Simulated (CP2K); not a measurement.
# C2H2F2O (SMILES FC1OC1F): GFN2-xTB, part 2 of 2

CP2K 2026.2. Earlier steps stand in the parts before.

## (3) The distorted shape

gas.inp

```
&FORCE_EVAL
 METHOD QUICKSTEP
 &DFT
  CHARGE 0
  MULTIPLICITY 1
  &QS
   METHOD XTB
   EPS_DEFAULT 1.0E-10
   &XTB
    GFN_TYPE TBLITE
    &TBLITE
     METHOD GFN2
    &END
    CHECK_ATOMIC_CHARGES F
   &END
  &END
  &POISSON
   PERIODIC NONE
   POISSON_SOLVER ANALYTIC
  &END
  &SCF
   SCF_GUESS ATOMIC
   EPS_SCF 1.0E-07
   MAX_SCF 150
   ADDED_MOS 4
   &DIAGONALIZATION
    ALGORITHM STANDARD
   &END
   &MIXING
    METHOD DIRECT_P_MIXING
    ALPHA 0.4
   &END
  &END
  &PRINT
   &MOMENTS
    PERIODIC F
    REFERENCE COM
    MAX_MOMENT 1
   &END
   &MO ON
    ENERGIES T
    OCCUPATION_NUMBERS T
    NDIGITS 6
    &EACH
     QS_SCF 0
    &END
    ADD_LAST NUMERIC
   &END
   &HIRSHFELD OFF
   &END
  &END
 &END
 &SUBSYS
  &CELL
   ABC [angstrom] 13.2 12.3 12.7
   PERIODIC NONE
  &END
  &COORD
   F     -1.610755     0.261974     0.507603
   C     -0.514202    -0.262669     0.638163
   O     -0.071088    -0.986807    -0.574810
   C      0.539916     0.236891    -0.402691
   F      0.041844     1.288347    -1.184452
   H     -0.231716    -0.703985     1.479514
   H      1.589930     0.296816    -0.306127
  &END
  &TOPOLOGY
   &CENTER_COORDINATES
   &END
  &END
 &END
&END

&GLOBAL
 PROJECT gas
 RUN_TYPE ENERGY
 PRINT_LEVEL MEDIUM
&END
```

Command:

```
OMP_NUM_THREADS=1 cp2k.psmp -i gas.inp > gas.out 2>&1
```

The program printed:

```text
CP2K| version string:                                       CP2K version 2026.2
 CP2K| Input file name                                                   gas.inp

 GLOBAL| Basis set file name                                           BASIS_SET
 GLOBAL| Potential file name                                           POTENTIAL
 GLOBAL| Coordinate file name                                      __STD_INPUT__
 GLOBAL| Method name                                                        CP2K
 GLOBAL| Project name                                                        gas
 GLOBAL| Run type                                                         ENERGY
 GLOBAL| FFT library                                                       FFTW3
 GLOBAL| Diagonalization library                                       ScaLAPACK
 GLOBAL| Global print level                                               MEDIUM
 GLOBAL| Total number of message passing processes                             1
 GLOBAL| Number of threads for this process                                    1
 GLOBAL| CPU model name                                                  UNKNOWN

 CELL| Volume [angstrom^3]:                                          2061.972000
 CELL| Vector a [angstrom]:      13.200     0.000     0.000   |a| =    13.200000
 CELL| Vector b [angstrom]:       0.000    12.300     0.000   |b| =    12.300000
 CELL| Vector c [angstrom]:       0.000     0.000    12.700   |c| =    12.700000
 CELL| Angle (b,c), alpha [degree]:                                    90.000000
 CELL| Angle (a,c), beta  [degree]:                                    90.000000
 CELL| Angle (a,b), gamma [degree]:                                    90.000000
 CELL| Numerically orthorhombic:                                             YES
 CELL| Periodicity                                                          NONE

 GENERATE|  Preliminary Number of Bonds generated:                             0
 GENERATE|  Achieved consistency in connectivity generation.

                  #####   #####        #     #   #     #       #
                 #     # #     #      #    ##### #     #   # #####  ####
                 #     # #           #       #   ###   #       #   #    #
                 #     #  #####     #        #   #  #  #   #   #   ######
                 #   # #       #   #         #   #   # #   #   #   #
                 #    #  #     #  #          #   #  #  # # #   #    #   #
                  #### #  #####  #           #   ###   ##  #   #     ###

                                   GFN2-xTB
                                 Version 0.0
                            Johann V. Pototschnig

 xTB| Parameter file                                             xTB1_parameters
 xTB| Basis expansion STO-NG                                                   6
 xTB| Basis expansion STO-NG for Hydrogen                                      4
 xTB| Repulsive pair potential accuracy                               0.1000E-09
 xTB| Repulsive enhancement factor                                      0.000000
 xTB| Halogen interaction potential                                            T
 xTB| Halogen interaction potential cutoff radius                         20.000
 xTB| Nonbonded interactions                                                   F
 xTB| vdW potential type:                                              DFTD3(BJ)
 xTB| D3 Dispersion: Parameter                                         dftd3.dat
 xTB| Huckel constants ks kp kd                        1.850     2.250     2.000
 xTB| Huckel constants ksp k2sh                                  2.080     2.850
 xTB| Mataga-Nishimoto exponent                                            2.000
 xTB| Repulsion potential exponent                                         1.500
 xTB| Coordination number scaling kcn(s) kcn(p) kc     0.006    -0.003    -0.005
 xTB| Electronegativity scaling                                           -0.007
 xTB| Halogen potential scaling kxr kx2                          1.300     0.440
 xTB| SCC mixer:                                                       AUTO
 xTB| tblite accuracy:                                                 1.000E+00
 xTB| tblite SCC mixer damping:                                            0.400
 xTB| tblite SCC mixer iterations:                                           250
 xTB| tblite SCC mixer memory:                                               250
 xTB| tblite SCC mixer solver:                                         GVD
 xTB| tblite SCC mixer omega0:                                         1.000E-02
 xTB| tblite SCC mixer min weight:                                     1.000E+00
 xTB| tblite SCC mixer max weight:                                     1.000E+05
 xTB| tblite SCC mixer weight factor:                                  1.000E-02

 ATOMIC KIND INFORMATION

  1. Atomic kind: F                                     Number of atoms:       2

     Orbital Basis Set                                                 F _STO-4G

       Number of orbital shell sets:                                           2
       Number of orbital shells:                                               2
       Number of primitive Cartesian functions:                                8
       Number of Cartesian basis functions:                                    4
       Number of spherical basis functions:                                    4
       Norm type:                                                              3

     AE Potential information for                                       Fluorine
       Gaussian exponent of the core charge distribution:               3.858025
       Electronic configuration (s p d ...):                       2   5   0   0

  2. Atomic kind: C                                     Number of atoms:       2

     Orbital Basis Set                                                 C _STO-4G

       Number of orbital shell sets:                                           2
       Number of orbital shells:                                               2
       Number of primitive Cartesian functions:                                8
       Number of Cartesian basis functions:                                    4
       Number of spherical basis functions:                                    4
       Norm type:                                                              3

     AE Potential information for                                         Carbon
       Gaussian exponent of the core charge distribution:               3.373250
       Electronic configuration (s p d ...):                       2   2   0   0

  3. Atomic kind: O                                     Number of atoms:       1

     Orbital Basis Set                                                 O _STO-4G

       Number of orbital shell sets:                                           2
       Number of orbital shells:                                               2
       Number of primitive Cartesian functions:                                8
       Number of Cartesian basis functions:                                    4
       Number of spherical basis functions:                                    4
       Norm type:                                                              3

     AE Potential information for                                         Oxygen
       Gaussian exponent of the core charge distribution:               3.753049
       Electronic configuration (s p d ...):                       2   4   0   0

  4. Atomic kind: H                                     Number of atoms:       2

     Orbital Basis Set                                                 H _STO-3G

       Number of orbital shell sets:                                           1
       Number of orbital shells:                                               1
       Number of primitive Cartesian functions:                                3
       Number of Cartesian basis functions:                                    1
       Number of spherical basis functions:                                    1
       Norm type:                                                              3

     AE Potential information for                                       Hydrogen
       Gaussian exponent of the core charge distribution:              12.500000
       Electronic configuration (s p d ...):                       1   0   0   0

 MOLECULE KIND INFORMATION

 All atoms are their own molecule, skipping detailed information

 TOTAL NUMBERS AND MAXIMUM NUMBERS

  Total number of            - Atomic kinds:                                   4
                             - Atoms:                                          7
                             - Shell sets:                                    12
                             - Shells:                                        12
                             - Primitive Cartesian functions:                 46
                             - Cartesian basis functions:                     22
                             - Spherical basis functions:                     22

  Maximum angular momentum of the orbital basis functions:                     1

 MODULE QUICKSTEP: ATOMIC COORDINATES IN ANGSTROM

   Atom Kind Element         X             Y             Z       Z(eff)     Mass
      1    1 F     9      4.999657      6.261204      6.710072   7.0000  18.9984
      2    2 C     6      6.096210      5.736561      6.840632   4.0000  12.0107
      3    3 O     8      6.539325      5.012423      5.627659   6.0000  15.9994
      4    2 C     6      7.150328      6.236121      5.799778   4.0000  12.0107
      5    1 F     9      6.652256      7.287577      5.018017   7.0000  18.9984
      6    4 H     1      6.378696      5.295245      7.681983   1.0000   1.0079
      7    4 H     1      8.200342      6.296046      5.896342   1.0000   1.0079

 SCF PARAMETERS         Density guess:                                    ATOMIC
                        --------------------------------------------------------
                        max_scf:                                             150
                        max_scf_history:                                       0
                        max_diis:                                              4
                        --------------------------------------------------------
                        eps_scf:                                        1.00E-07
                        eps_scf_history:                                0.00E+00
                        eps_diis:                                       1.00E-01
                        eps_eigval:                                     1.00E-05
                        --------------------------------------------------------
                        level_shift [a.u.]:                             0.000000
                        added MOs                                         7    0
                        --------------------------------------------------------
                        Mixing method:                           DIRECT_P_MIXING
                        --------------------------------------------------------
                        Smear method:                                FERMI_DIRAC
                        Electronic temperature [K]:                        300.0
                        Electronic temperature [a.u.]:                  9.50E-04
                        Accuracy threshold:                             1.00E-06
                        --------------------------------------------------------
                        No outer SCF

 PW_GRID| Information for grid number                                          1
 PW_GRID| Cutoff [a.u.]                                                      1.0
 PW_GRID| spherical cutoff:                                                   NO
 PW_GRID|   Bounds   1             -6       5                Points:          12
 PW_GRID|   Bounds   2             -6       5                Points:          12
 PW_GRID|   Bounds   3             -6       5                Points:          12
 PW_GRID| Volume element (a.u.^3)   8.053         Volume (a.u.^3)     13914.8770
 PW_GRID| Grid span                                                    FULLSPACE

 POISSON| Solver                                                        ANALYTIC
 POISSON| Periodicity                                                       NONE

 Extrapolation method: initial_guess

 Number of electrons:                                                         30
 Number of occupied orbitals:                                                 15
 Number of molecular orbitals:                                                22

 Number of orbital functions:                                                 22
 Number of independent orbital functions:                                     22

 SCF WAVEFUNCTION OPTIMIZATION

  Step     Update method      Time    Convergence         Total energy    Change
  ------------------------------------------------------------------------------
     1 TBLite/Diag 0.40E+00    0.0     0.62531020       -18.1484751267 -1.81E+01
     2 TBLite/Diag 0.40E+00    0.0     0.50455716       -18.7373974783 -5.89E-01
     3 TBLite/Diag 0.40E+00    0.0     0.07927892       -18.7630091875 -2.56E-02
     4 TBLite/Diag 0.40E+00    0.0     0.01344890       -18.7631624598 -1.53E-04
     5 TBLite/Diag 0.40E+00    0.0     0.00773713       -18.7632270736 -6.46E-05
     6 TBLite/Diag 0.40E+00    0.0     0.00127894       -18.7632372741 -1.02E-05
     7 TBLite/Diag 0.40E+00    0.0     0.00058327       -18.7632381954 -9.21E-07
     8 TBLite/Diag 0.40E+00    0.0     0.00016782       -18.7632382241 -2.87E-08
     9 TBLite/Diag 0.40E+00    0.0     0.00004890       -18.7632382366 -1.25E-08
    10 TBLite/Diag 0.40E+00    0.0     0.00002242       -18.7632382374 -7.53E-10
    11 TBLite/Diag 0.40E+00    0.0     0.00000076       -18.7632382374 -2.00E-12
    12 TBLite/Diag 0.40E+00    0.0     0.00000041       -18.7632382374 -6.96E-13
    13 TBLite/Diag 0.40E+00    0.0     0.00000012       -18.7632382374 -1.78E-14
    14 TBLite/Diag 0.40E+00    0.0     0.00000003       -18.7632382374 -1.07E-14

  *** SCF run converged in    14 steps ***

  Core Hamiltonian energy:                                    -18.90878235810864
  Repulsive potential energy:                                   0.11594142263015
  Electrostatic energy:                                         0.03213666701641
  Self-consistent dispersion energy:                           -0.00253419041100
  Non-self consistent dispersion energy:                        0.00000022148182
  Correction for halogen bonding:                               0.00000000000000
  Electronic entropic energy:                                  -0.00000000000000
  Fermi energy:                                                -0.20452249274590

  Total energy:                                               -18.76323823739126
  Total energy (extrapolated to T->0):                        -18.76323823739126

 MULLIKEN POPULATION ANALYSIS

  # Atom   Element   Kind        Atomic population                    Net charge
       1     F          1                 7.126829                     -0.126829
       5     F          1                 7.222800                     -0.222800
       2     C          2                 3.743300                      0.256700
       4     C          2                 3.752960                      0.247040
       3     O          3                 6.312835                     -0.312835
       6     H          4                 0.920059                      0.079941
       7     H          4                 0.921217                      0.078783
 # Total charge                          30.000000                      0.000000

 TB_DIPOLE| Dipole type                                             non-periodic
 TB_DIPOLE| Ref. Point [Bohr]      11.80084170      11.64256192      11.29489999
 TB_DIPOLE| Moment [a.u.]           0.61477915      -0.10083584       1.01635068
 TB_DIPOLE| Moment [Debye]          1.56261257      -0.25629911       2.58330551
 TB_DIPOLE| Derivative [a.u.]       0.00000000       0.00000000       0.00000000

 MO| EIGENVALUES AND OCCUPATION NUMBERS
 MO|
 MO|  Index      Eigenvalue [a.u.]        Eigenvalue [eV]             Occupation
 MO|      1              -0.899568             -24.478498               2.000000
 MO|      2              -0.838718             -22.822672               2.000000
 MO|      3              -0.776366             -21.126003               2.000000
 MO|      4              -0.688700             -18.740475               2.000000
 MO|      5              -0.669787             -18.225819               2.000000
 MO|      6              -0.640895             -17.439634               2.000000
 MO|      7              -0.624430             -16.991593               2.000000
 MO|      8              -0.607412             -16.528528               2.000000
 MO|      9              -0.588093             -16.002821               2.000000
 MO|     10              -0.582692             -15.855852               2.000000
 MO|     11              -0.538702             -14.658833               2.000000
 MO|     12              -0.525563             -14.301297               2.000000
 MO|     13              -0.506586             -13.784900               2.000000
 MO|     14              -0.492725             -13.407722               2.000000
 MO|     15              -0.462737             -12.591711               2.000000
 MO|     16              -0.171596              -4.669377               0.000000
 MO|     17              -0.028185              -0.766940               0.000000
 MO|     18              -0.015626              -0.425208               0.000000
 MO|     19               0.088516               2.408653               0.000000
 MO|     20               0.231151               6.289934               0.000000
 MO|     21               0.279604               7.608401               0.000000
 MO|     22               0.453258              12.333785               0.000000
 MO| Sum:                                                              30.000000
 MO| E(Fermi):           -0.204522 a.u.         -5.565340 eV
 MO| Band gap:            0.291140 a.u.          7.922334 eV

 ENERGY| Total FORCE_EVAL ( QS ) energy [hartree]            -18.763238237391263

 MEMORY| Estimated peak process memory [MiB]                                 139

 -------------------------------------------------------------------------------
 ----                             MULTIGRID INFO                            ----
 -------------------------------------------------------------------------------
 total grid count     :           756              cutoff [a.u.]            1.00

 -------------------------------------------------------------------------------
 -                                                                             -
 -                                T I M I N G                                  -
 -                                                                             -
 -------------------------------------------------------------------------------
 SUBROUTINE                       CALLS  ASD         SELF TIME        TOTAL TIME
                                MAXIMUM       AVERAGE  MAXIMUM  AVERAGE  MAXIMUM
 CP2K                                 1  1.0    0.003    0.003    0.042    0.042
 qs_energies                          1  2.0    0.000    0.000    0.032    0.032
 scf_env_do_scf                       1  3.0    0.000    0.000    0.029    0.029
 scf_env_do_scf_inner_loop           14  4.0    0.003    0.003    0.029    0.029
 qs_scf_new_mos                      14  5.0    0.000    0.000    0.019    0.019
 calculate_dm_sparse                 15  6.0    0.000    0.000    0.012    0.012
 cp_dbcsr_plus_fm_fm_t               15  7.0    0.000    0.000    0.011    0.011
 dbcsr_multiply_generic              15  8.0    0.000    0.000    0.009    0.009
 qs_init_subsys                       1  2.0    0.001    0.001    0.005    0.005
 make_m2s                            30  9.0    0.000    0.000    0.005    0.005
 copy_dbcsr_to_fm                    29  6.4    0.000    0.000    0.004    0.004
 qs_ks_update_qs_env                 14  5.0    0.000    0.000    0.004    0.004
 rebuild_ks_matrix                   14  6.0    0.000    0.000    0.004    0.004
 build_tblite_ks_matrix              14  7.0    0.003    0.003    0.004    0.004
 qs_diis_b_step                      13  6.0    0.000    0.000    0.004    0.004
 -------------------------------------------------------------------------------

 -------------------------------------------------------------------------------
```

It took 0.4 s on 1 thread of Arm Neoverse N1, shared host; peak memory 0.14 GiB.

## (4) What came out

What follows sums up all 2 parts.

At GFN2-xTB:

| quantity | value |
| --- | --- |
| first shape: total energy | -18.79202 Eh |
| first shape: dipole moment (from atomic charges alone) | 3.01 D |
| first shape: HOMO energy | -13.02 eV |
| first shape: LUMO energy | -3.65 eV |
| first shape: HOMO–LUMO gap | 9.37 eV |
| distorted shape: total energy | -18.76324 Eh |
| distorted shape: dipole moment (from atomic charges alone) | 3.03 D |
| distorted shape: HOMO energy | -12.59 eV |
| distorted shape: LUMO energy | -4.67 eV |
| distorted shape: HOMO–LUMO gap | 7.92 eV |
| energy change with the atoms displaced | 0.783 eV |

With the atoms displaced the energy rises by 0.78 eV (18.1 kcal/mol). The first shape isn't relaxed at this level, so the change isn't measured from a minimum. The dipole (first shape) comes from point charges on the atoms alone, without atomic dipoles, so it is partial. The dipole (distorted shape) comes from point charges on the atoms alone, without atomic dipoles, so it is partial.
